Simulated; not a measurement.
A single point on CH$_{5}$NOS$_{2}$, SMILES `NC(O)SS`.

```yaml
crystal:
  periodic: [false, false, false]
  atoms:
    - {symbol: N, position_ang: [-1.114882, 0.119048, 0.707599]}
    - {symbol: C, position_ang: [-0.209310, -0.748742, 0.038883]}
    - {symbol: O, position_ang: [0.961129, -0.872625, 0.785024]}
    - {symbol: S, position_ang: [0.287977, -0.269927, -1.678877]}
    - {symbol: S, position_ang: [0.863136, 1.660947, -1.406658]}
    - {symbol: H, position_ang: [-0.777443, 1.076853, 0.650891]}
    - {symbol: H, position_ang: [-2.038565, 0.077473, 0.297224]}
    - {symbol: H, position_ang: [-0.697278, -1.719237, -0.131084]}
    - {symbol: H, position_ang: [0.689434, -0.818796, 1.708724]}
    - {symbol: H, position_ang: [2.119101, 1.443907, -0.968826]}
basis:
  gaussian: {orbitals: def2-QZVPP}
correlation: {method: mp2}
```

```sh
$ dft run in.yaml --threads 4 --pin off --events-out ev --progress --plain --max-ram 10444MiB
```

It prints (some lines left out):

```
Functional definition: HF
2786 factors; integrals over basis functions are off by at most 8.0e-4 eV
mean field evaluation 1: about -26262.1936 eV, gradient 4.2e1 eV
mean field evaluation 2: about -26262.4450 eV, gradient 4.2e1 eV
mean field evaluation 4: about -26266.3658 eV, gradient 4.1e0 eV
mean field evaluation 8: about -26266.4384 eV, gradient 3.7e-1 eV
mean field -26266.43906389 eV, -965.2738315662 hartree, gradient 6.1e-6 eV, S^2 0.000000; 0 other end points of the search recorded, 0 dependent functions left out
13 core orbitals not correlated: weight in the atoms' cores, before any rotation towards them, 1.000 or more for the frozen orbitals, at most 0.000 for the correlated occupied ones
reference -26266.43906389 eV, -965.2738315662 hartree; 16, 16 occupied and 432, 432 virtual orbitals, 2786 factors
second order -28.78837125 eV of doubles, -0.00000000 eV of singles
Total energy: -26295.22743514 eV, -966.3317846962 hartree
```

It took 70 s on 4 threads of a server CPU on a shared host, with 2.9 GiB of host memory at the peak.
